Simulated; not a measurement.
# Strength of the N–C bond: C2H5N → CH3 + CH2N

Species: C2H5N (N-methylmethanimine) `C=NC`, singlet; CH3 (methyl radical) `[CH3]`, doublet; CH2N `C=[N]`, doublet. 

Shapes, held fixed at every level: PBE0-D4/def2-TZVP. Programs: an electronic-structure code. The zero-point and thermal change to 298 K, harmonic and unscaled (PBE0-D4/def2-TZVP), is -26.5 kJ/mol.

```tsv
level	kind	ΔH(298 K) (kJ/mol)	core time (sum over the molecules)
HF/def2-TZVPP	Hartree–Fock	+151.3	–
SPW92/def2-TZVPP	LDA	+388.3	3.3 s
PBE-D4/def2-TZVPP	GGA	+308.9	6.1 s
r2SCAN-D4/def2-TZVPP	meta-GGA	+274.0	10 s
BHLYP-D4/def2-TZVPP	global hybrid	+271.9	6.4 s
wB97M-V/def2-TZVPP	range-separated hybrid	+305.7	20 s
wB97X-V/def2-TZVPP	range-separated hybrid	+304.7	16 s
B2PLYP/def2-TZVPP	double hybrid	+292.2	10 s
```

B2PLYP/def2-TZVPP gives ΔH(298 K) = +292.2 kJ/mol; the levels span +151.3 to +388.3. The median of the levels is +298.5. Hartree–Fock misses the correlation of the pair that is broken and comes out low. No measured value is set beside it here. Spin contamination: CH2N (⟨S²⟩ up to 0.93). Open shells run unrestricted unless RO is named. Core time is wall time times threads, on shared x86 and Arm servers, and rough.

Cost: 27 timed runs behind this (inputs of 4 to 8 atoms) took 0.25 to 58 s of wall time each (median 1.4 s), on 2 threads of AMD EPYC 7R13 (where recorded). Some hosts were shared with other jobs. The program was a development build.
